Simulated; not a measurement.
Compare A (`C#COC=N`) with its isomer B (`NC=C=C=O`).

Computed with an electronic-structure code on PBE0-D4/def2-TZVP structures; ΔE is electronic, products minus reactants. CCSD(T)/CBS is the MP2 limit (def2-TZVPP, def2-QZVPP) plus CCSD(T) − MP2 in def2-TZVPP, frozen cores. Functionals use def2-TZVPP. B3LYP here is the variant with VWN-RPA as its local correlation; programs differ in this. Each species was taken in one conformer, which may not be the lowest.

A:

```xyz
8

C    -0.774   -1.451   -1.081
C    -0.075   -0.494   -0.910
O     0.685    0.543   -0.730
C     0.685    1.106    0.549
N     0.042    0.731    1.544
H    -1.385   -2.302   -1.263
H     1.361    1.954    0.540
H    -0.540   -0.087    1.352
```

B:

Z-matrix (Å, degrees):
```
N
C 1 1.338
H 1 1.006 2 119.5
H 1 1.003 2 121.5 3 180.0
C 2 1.344 1 124.1 3 0.0
H 2 1.092 1 113.1 3 180.0
C 5 1.284 2 138.6 1 -180.0
O 7 1.167 5 171.8 2 -180.0
```

(1) Which isomer does CCSD(T)/CBS put lower? Give the gap. (An estimate is asked.)

(2) Give E(B) − E(A) in kJ/mol with B3LYP-D4, B3LYP, r2SCAN-D4, PBE0-D4, MP2/def2-TZVPP, CCSD(T)/def2-TZVPP, LDA (SPW92). (Estimate.)

(3) Does the order hold for the free energy at 298.15 K (harmonic terms from PBE0-D4)? (Estimate.)

Largest T1 diagnostic: 0.019.

Answers

(1) The program gave: B, by 125.1 kJ/mol.

(2) The program gave: B3LYP-D4 -155.6, B3LYP -157.4, r2SCAN-D4 -172.4, PBE0-D4 -159.3, MP2/def2-TZVPP -138.6, CCSD(T)/def2-TZVPP -124.3, LDA (SPW92) -171.6. None reverses the order clearly.

(3) Computed: Yes: G(B) − G(A) = -121.2 kJ/mol, for one conformer each.

Leaving LDA and LC-ωPBE aside and taking each functional with its dispersion term where it has one, the values, not all of them listed here, spread over 39.2 kJ/mol, from PBE-D4 to ωB97M-V. In def2-TZVPP, CCSD(T) changes the Hartree–Fock value by −9.5 kJ/mol (the triples alone add −10.1 kJ/mol) and MP2 changes it by −23.9 kJ/mol.

Wall-clock times of runs on species here (8 atoms): PBE-D4/def2-TZVPP single point (2 runs), 2.5 to 2.6 s each; PBE0-D4/def2-TZVPP single point (2 runs), 2.7 to 2.9 s each; r2SCAN-D4/def2-TZVPP single point (2 runs), 4.7 s each; wB97M-V/def2-TZVPP single point (2 runs), 10 to 11 s each; PBE0-D4/def2-TZVP relaxation (2 runs), 26 to 28 s each; PBE0-D4/def2-TZVP vibrational analysis (2 runs), 1.8 min each. They ran on 2 threads of Arm Neoverse V1. The hosts were shared, and the program was a development build.
